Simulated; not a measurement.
**Energy profile**

The step: C₂H₃ClF₂ (FCC(F)Cl) → C₂H₂F₂ (FC=CF) + HCl; bonds formed: Cl1–H8; bonds broken: Cl1–C2, C5–H8 (atoms numbered as in the saddle structure below).

Cl1  (-1.392, -1.762, 0.296)
C2  (-0.220, 0.336, -0.682)
F3  (0.199, -0.183, -1.781)
H4  (-1.197, 0.806, -0.715)
C5  (0.608, 0.295, 0.451)
F6  (0.294, 1.177, 1.425)
H7  (1.675, 0.139, 0.309)
H8  (0.033, -0.808, 0.697)
(Å)

Electronic energies by CCSD(T) at an estimated basis limit (MP2 extrapolated from triple and quadruple zeta, plus CCSD(T) − MP2 in triple zeta), on PBE0-D4/def2-TZVP structures; C2H3ClF2, singlet; no counterpoise correction. Computed with an electronic-structure code (basis: def2-TZVPP and def2-QZVPP); correlated methods freeze the cores. Extrapolation: Hartree–Fock as exp(−7.88 √X), correlation as X^−2.97.

(1) Give the profile in kJ/mol, counted from the start structure. (To be estimated.)

The T1 diagnostic stays at or below 0.022.

Results:

(1) Computed:
```json
{"point": "start structure", "kJ/mol": "0.0"}
{"point": "saddle", "kJ/mol": "289.0"}
{"point": "end structure", "kJ/mol": "92.3"}
{"point": "separated: HCl (Cl1, H8; singlet) + C2H2F2 (linked as [F][CH][CH][F]; C2, F3, H4, C5, F6, H7; singlet)", "kJ/mol": "97.8"}
```

For scale, one of the runs: CCSD(T)/def2-TZVPP, 208 basis functions (an equivalent command: `dft run in.yaml --threads 4`). Time: 86 s of wall clock on 4 CPU threads; the host was shared. Peak host memory: 3 GiB.
